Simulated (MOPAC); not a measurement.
# Al2H4S (SMILES [AlH2][S][AlH2]) at MNDOD (COSMO thf)

What is the energy difference between two shapes of Al2H4S at MNDOD (COSMO thf)? 

The calculation is run with MOPAC 23.2.5.

7 further runs of the same task are left out: 1 that didn't finish, 6 set aside as unsound or not needed.

**1. The molecule**

Al2H4S has 7 atoms, charge 0, and is taken as a singlet. As SMILES, `[AlH2][S][AlH2]`. The shape comes from GFN2-xTB, which is rough for such elements, and wasn't checked as a minimum.

Bond lengths: Al1–S2 2.170 Å, S2–Al3 2.171 Å, Al1–H4 1.535 Å, Al1–H5 1.535 Å, Al3–H6 1.535 Å, Al3–H7 1.535 Å. Angles: Al1–S2–Al3 156.2°, S2–Al1–H4 119.8°, S2–Al1–H5 119.8°, S2–Al3–H6 120.2°, S2–Al3–H7 119.4°, H4–Al1–H5 120.3°, H6–Al3–H7 120.4°.

**2. A single-point energy at MNDOD (COSMO thf)**

job.mop

```
1SCF EPS=7.43 MNDOD THREADS=1 AUX(PRECISION=6)
Al2H4S

Al    -1.772540 1     0.471020 1    -1.070640 1
S     -0.235450 1    -0.294280 1     0.256850 1
Al     1.764580 1    -0.480580 1     1.080010 1
H     -2.061960 1    -0.246530 1    -2.396090 1
H     -2.608350 1     1.687080 1    -0.648770 1
H      2.261320 1     0.516790 1     2.135640 1
H      2.652400 1    -1.653510 1     0.643000 1
```

Command:

```console
$ mopac job.mop
```

job.out:

```text
MOPAC v23.2.5
MNDOD CALCULATION RESULTS
[...]
           Empirical Formula: H4 Al2 S  =     7 atoms
      MOLECULAR POINT GROUP   :   C2
[...]
     SCF FIELD WAS ACHIEVED
[...]
          FINAL HEAT OF FORMATION =        -54.55862 KCAL/MOL =    -228.27325 KJ/MOL
          VAN DER WAALS AREA      =        139.66 SQUARE ANGSTROMS
          DIELECTRIC ENERGY       =         -0.39879 EV
          COSMO AREA              =        139.66 SQUARE ANGSTROMS
          COSMO VOLUME            =        130.65 CUBIC ANGSTROMS
          IONIZATION POTENTIAL    =         10.415616 EV
          HOMO LUMO ENERGIES (EV) =        -10.416 -0.133
          NO. OF FILLED LEVELS    =          8
          MOLECULAR WEIGHT        =         90.0547         POINT GROUP:  C2
[...]
                             CARTESIAN COORDINATES
   1   Al       -1.772540000     0.471020000    -1.070640000
   2    S       -0.235450000    -0.294280000     0.256850000
   3   Al        1.764580000    -0.480580000     1.080010000
   4    H       -2.061960000    -0.246530000    -2.396090000
   5    H       -2.608350000     1.687080000    -0.648770000
   6    H        2.261320000     0.516790000     2.135640000
   7    H        2.652400000    -1.653510000     0.643000000
           Empirical Formula: H4 Al2 S  =     7 atoms
      MOLECULAR POINT GROUP   :   C2
[...]
              NET ATOMIC CHARGES AND DIPOLE CONTRIBUTIONS
  ATOM NO.   TYPE          CHARGE      No. of ELECS.   s-Pop       p-Pop       d-Pop
    1         Al           0.820977        2.1790     0.80699     1.17369     0.19834
    2          S          -0.420870        6.4209     1.58054     4.82562     0.01471
    3         Al           0.821306        2.1787     0.80676     1.17355     0.19838
    4          H          -0.303128        1.3031     1.30313
    5          H          -0.307469        1.3075     1.30747
    6          H          -0.304915        1.3049     1.30491
    7          H          -0.305901        1.3059     1.30590
 DIPOLE           X         Y         Z       TOTAL
 POINT-CHG.     0.093     0.096    -0.106     0.171
 HYBRID         0.115     0.152    -0.122     0.227
 SUM            0.208     0.249    -0.228     0.397
[...]
 * JOB ENDED NORMALLY *
[...]
```

It took 0.04 s on 1 thread of Arm Neoverse N1, shared host.

**3. The distorted shape**

run.mop

```
eps=7.43 1scf mndod aux(precision=9) threads=1
MNDOD energy

Al -1.786829 1 0.448257 1 -1.213015 1
S -0.193890 1 -0.312385 1 0.240730 1
Al 1.782990 1 -0.451170 1 1.082802 1
H -1.974836 1 -0.243706 1 -2.401012 1
H -2.619078 1 1.645095 1 -0.516988 1
H 2.332140 1 0.506971 1 2.179602 1
H 2.608831 1 -1.635551 1 0.586572 1
```

Command:

```console
$ mopac run.mop
```

run.out:

```text
MOPAC v23.2.5
MNDOD CALCULATION RESULTS
[...]
           Empirical Formula: H4 Al2 S  =     7 atoms
      MOLECULAR POINT GROUP   :   C2
[...]
     SCF FIELD WAS ACHIEVED
[...]
          FINAL HEAT OF FORMATION =        -44.98073 KCAL/MOL =    -188.19937 KJ/MOL
          VAN DER WAALS AREA      =        140.84 SQUARE ANGSTROMS
          DIELECTRIC ENERGY       =         -0.40686 EV
          COSMO AREA              =        140.84 SQUARE ANGSTROMS
          COSMO VOLUME            =        131.88 CUBIC ANGSTROMS
          IONIZATION POTENTIAL    =         10.151722 EV
          HOMO LUMO ENERGIES (EV) =        -10.152 -0.141
          NO. OF FILLED LEVELS    =          8
          MOLECULAR WEIGHT        =         90.0547         POINT GROUP:  C2
[...]
                             CARTESIAN COORDINATES
   1   Al       -1.786829000     0.448257000    -1.213015000
   2    S       -0.193890000    -0.312385000     0.240730000
   3   Al        1.782990000    -0.451170000     1.082802000
   4    H       -1.974836000    -0.243706000    -2.401012000
   5    H       -2.619078000     1.645095000    -0.516988000
   6    H        2.332140000     0.506971000     2.179602000
   7    H        2.608831000    -1.635551000     0.586572000
           Empirical Formula: H4 Al2 S  =     7 atoms
      MOLECULAR POINT GROUP   :   C2
[...]
              NET ATOMIC CHARGES AND DIPOLE CONTRIBUTIONS
  ATOM NO.   TYPE          CHARGE      No. of ELECS.   s-Pop       p-Pop       d-Pop
    1         Al           0.902300        2.0977     0.80935     1.10991     0.17844
    2          S          -0.498231        6.4982     1.60648     4.87715     0.01460
    3         Al           0.799891        2.2001     0.80652     1.19054     0.20305
    4          H          -0.276851        1.2769     1.27685
    5          H          -0.305727        1.3057     1.30573
    6          H          -0.310697        1.3107     1.31070
    7          H          -0.310685        1.3107     1.31068
 DIPOLE           X         Y         Z       TOTAL
 POINT-CHG.    -1.331     0.549    -1.849     2.343
 HYBRID         0.370     0.224    -0.141     0.456
 SUM           -0.960     0.774    -1.990     2.341
[...]
 * JOB ENDED NORMALLY *
[...]
```

Run time: 0.04 s. Hardware: 1 thread of Arm Neoverse N1, shared host.

**4. Outcome**

Level: MNDOD (COSMO thf).

| quantity | value |
| --- | --- |
| first shape: dipole moment | 0.40 D |
| first shape: HOMO energy | -10.42 eV |
| first shape: LUMO energy | -0.13 eV |
| first shape: HOMO–LUMO gap | 10.28 eV |
| first shape: heat of formation | -54.6 kcal/mol |
| distorted shape: dipole moment | 2.34 D |
| distorted shape: HOMO energy | -10.15 eV |
| distorted shape: LUMO energy | -0.14 eV |
| distorted shape: HOMO–LUMO gap | 10.01 eV |
| distorted shape: heat of formation | -45.0 kcal/mol |
| energy change with the atoms displaced | 0.415 eV |

With the atoms displaced the energy rises by 0.42 eV (40.1 kJ/mol). The first shape isn't relaxed at this level, so the change isn't measured from a minimum.
